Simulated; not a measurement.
# Other spins and charges of GeAs, quartet at one geometry

Geometry (PBE0/def2-TZVP stationary point for this spin):

```xyz
2

Ge    0.0000    0.0000    0.0000
As    0.0000    0.0000    2.5311
```

Basis cc-pVDZ. Only valence electrons are correlated (noble-gas cores and the filled d shells of p-block atoms frozen). Prefix R: restricted or restricted open-shell reference; prefix U: unrestricted. Active spaces: valence = (9e, 8o) chosen from the atoms' valence shells. No spin–orbit coupling is included, and no scalar relativity.

Gaps are energies of the second state less the first, at fixed atoms, for a selection of the levels run; each method lands on the state that its own search finds for that charge and spin.

Unrestricted rows (U, and Kohn–Sham where it breaks symmetry) aren't spin-pure: their determinants' ⟨S²⟩ exceeds S(S+1) by up to 0.82, so they mix in states of higher spin. For open shells CISD is restricted-active-space CI with the open shells as a complete middle space. A value is left out where its run failed or describes another state than the reference as far as symmetry and spin tell, or, spin-broken singlets apart, can't be checked.

**Question.** PBE gives -1.173 eV for doublet less quartet. Estimate what UCCSDT(Q) gives in cc-pVDZ.

**Answer.** UCCSDT(Q) in cc-pVDZ gives -1.116 eV, so against it PBE is off by -0.057 eV, of which a good part can be the reference's own basis and frozen-core error.

Large singles or doubles amplitudes warn of static correlation in the GeAs doublet.

```csv
level,gap (eV),error (meV),⟨S²⟩ where 0.1 over S(S+1) (first / second)
UHF,-0.503,613,– / 1.57
UMP2,-0.695,421,– / 1.57
CISD,-0.655,461,– / –
UCCSD,-0.899,217,– / 1.57
UCCSD(T),-1.006,110,– / 1.57
BCCD(T),-1.066,50,– / –
UCCSDT,-1.084,32,– / 1.57
CASSCF (valence space),-1.159,-43,– / –
NEVPT2 (valence space),-1.170,-54,– / –
MRCISD (valence space),-1.141,-25,– / –
MRCISD+Q (valence space),-1.133,-17,– / –
r2SCAN,-0.977,139,– / 0.95
PBE0,-0.900,216,– / 1.01
B3LYP,-1.079,37,– / –
wB97M-V,-0.835,281,– / 1.14
B2PLYP,-0.948,168,– / 1.28
RPA-PBE,-1.128,-12,– / –
```

**Question.** PBE gives 6.736 eV for removing an electron, to the triplet. Estimate what UCCSDT(Q) gives in cc-pVDZ.

**Answer.** UCCSDT(Q) in cc-pVDZ gives 6.659 eV, so against it PBE is off by 0.077 eV, of which a good part can be the reference's own basis and frozen-core error.

| level | gap (eV) | error (meV) |
| --- | --- | --- |
| UHF | 6.736 | 77 |
| UMP2 | 6.735 | 76 |
| BCCD(T) | 6.669 | 10 |
| UCCSDT | 6.664 | 5 |
| CASSCF (valence space) | 6.054 | -605 |
| NEVPT2 (valence space) | 6.498 | -161 |
| MRCISD (valence space) | 6.571 | -88 |
| MRCISD+Q (valence space) | 6.648 | -11 |
| wB97M-V | 6.874 | 215 |
| B2PLYP | 6.728 | 69 |

In so small a basis the reference is far from its limit while semilocal and hybrid functionals are nearer theirs (RPA and double hybrids share part of the reference's basis error), so the functionals' errors here hold much of the reference's basis and frozen-core error, which can add to them or hide them.

Full CI isn't at hand for all of this; UCCSDT(Q) serves as the reference, and is uncertain by the last step of the cluster series or more. The frozen core follows each run's orbitals, which can shift R against U totals by a few meV for light atoms and by up to 0.1 eV past Ca.

Time and hardware: 90 timed runs behind this (inputs of 2 atoms) took 1.2 to 61 s of wall time each (median 6.5 s), on one thread of Arm Neoverse V2. Among them: PBE0/cc-pVDZ (5 runs), 2.2 to 7 s each; B2PLYP/cc-pVDZ (5 runs), 2.6 to 13 s each; B97M-V/cc-pVDZ, 11 s; r2SCAN/cc-pVDZ (5 runs), 4.3 to 30 s each; BCCD(T)/cc-pVDZ (5 runs), 3 to 19 s each; CCSDT(Q)/cc-pVDZ (10 runs), 6.5 to 61 s each. Launch command: `dft run in.yaml --threads 1 --pin off --events-out ev --progress --plain --max-ram 2393MiB`. Each time covers all that its run computed. The hosts were shared with other jobs. The program was a development build.
